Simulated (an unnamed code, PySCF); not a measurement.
Species: C6H14O, charge 0, multiplicity 1. SMILES: C(CCCCC)O
Coordinates optimised at B3LYP-D3(BJ)/def2-TZVP (unnamed code):
```xyz
21

C      3.8070    -0.0284     0.1089
C      2.4584    -0.7376     0.0279
C      1.2737     0.2249     0.0534
C     -0.0804    -0.4745    -0.0274
C     -1.2626     0.4911     0.0037
C     -2.6062    -0.2167    -0.0872
O     -3.7154     0.6725     0.0000
H      3.9393     0.6608    -0.7287
H      3.8899     0.5535     1.0301
H      4.6351    -0.7391     0.0888
H      2.4142    -1.3380    -0.8867
H      2.3652    -1.4440     0.8592
H      1.3659     0.9328    -0.7781
H      1.3163     0.8260     0.9685
H     -0.1703    -1.1826     0.8037
H     -0.1221    -1.0745    -0.9433
H     -1.2404     1.0833     0.9231
H     -1.1743     1.2004    -0.8285
H     -2.7241    -0.9088     0.7487
H     -2.6565    -0.8093    -1.0105
H     -3.6542     1.3069    -0.7222
```
Charge 0, spin multiplicity 1.


Property: enthalpy of formation at 298 K (from the atomisation energy, B3LYP-D3(BJ)/def2-TZVP harmonic zero-point and thermal terms from PySCF, and the atoms' enthalpies of formation in the G2/97 table; no spin-orbit terms, and no core term in the frozen-core levels), in kcal/mol. Correlated levels leave the core frozen unless marked. Open shells are spin-unrestricted. Spin-orbit coupling is left out. Non-relativistic. The coupled-cluster limit lacks core correlation, which all-electron functionals hold. CBS marks a two-point X^-3 extrapolation of the correlation energy; Hartree-Fock from the larger set. The bracket is a focal-point correction in the basis named.

Measured: -75.5 kcal/mol (CRC Handbook, as tabulated in the package chemicals); it holds spin-orbit and relativistic effects, and any other conformers, which these rows lack, and core correlation, which the frozen-core levels lack. This is an older compilation, not checked against later work.

```csv
level,program,enthalpy of formation at 298 K (kcal/mol),error against measurement
HF/aug-cc-pVDZ,unnamed code,440.4,515.9
PBE-D3(BJ)/def2-TZVPD,unnamed code + dftd3,-108.6,-33.1
PBE0-D4/def2-TZVP,unnamed code + dftd4,-82.4,-6.9
HSE06-D4/def2-TZVPD,unnamed code + dftd4,-84.5,-9.0
LC-wPBE-D4/def2-TZVPD,unnamed code + dftd4,-80.1,-4.6
wB97X-V/def2-TZVPD,unnamed code,-73.9,1.6
PBE-QIDH/def2-TZVPD,unnamed code,-61.5,14.0
MP2/aug-cc-pVDZ,unnamed code,20.1,95.6
MP2/cc-pVDZ,unnamed code,42.1,117.6
"RI-MP2/CBS(cc-pVTZ,cc-pVQZ)",unnamed code,-94.5,-19.0
SCS-MP2/6-31G*,unnamed code,90.4,165.9
SCS-MP2/aug-cc-pVTZ,unnamed code,-54.8,20.7
CCSD/STO-3G,unnamed code,-129.8,-54.3
CCSD(T)/6-31G,unnamed code,190.3,265.8
"RI-MP2/CBS(aug-cc-pVTZ,aug-cc-pVQZ)+[CCSD(T)-MP2]/aug-cc-pVTZ",unnamed code,-74.7,0.8
```
